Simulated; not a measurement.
in.yaml

```yaml
crystal:
  periodic: [false, false, false]
  atoms:
    - {symbol: Br, position_ang: [0.000000, 0.000000, 0.000000]}
    - {symbol: Li, position_ang: [0.000000, 0.000000, 2.512400]}
basis:
  gaussian: {orbitals: 6-31G}
total_charge: 1
magnetization: {spin_polarized: true, initial_magnetization: 4}
correlation: {method: ccsdt, electrons: outside_noble_gas}
scf: {lower_state_search: off}
```

```sh
$ dft run in.yaml --threads 1 --pin off --events-out ev --progress --plain --max-ram 2393MiB
```

Q: One thing in this input was set wrong on purpose, beside settings that are merely unusual. What is the gravest fault, and what does the program do?

A: Multiplicity of wrong parity. How the run ends: refused.
```
Error: a molecule whose nuclei and cores have a total charge of 38 cannot have a net charge of 1 together with 4 unpaired electrons
```

The CCSDT/6-31G run behind this (2 atoms in its input) lasted 0.03 s of wall time on one thread of AMD EPYC 7B13. The host was shared with other jobs. The program was a development build.
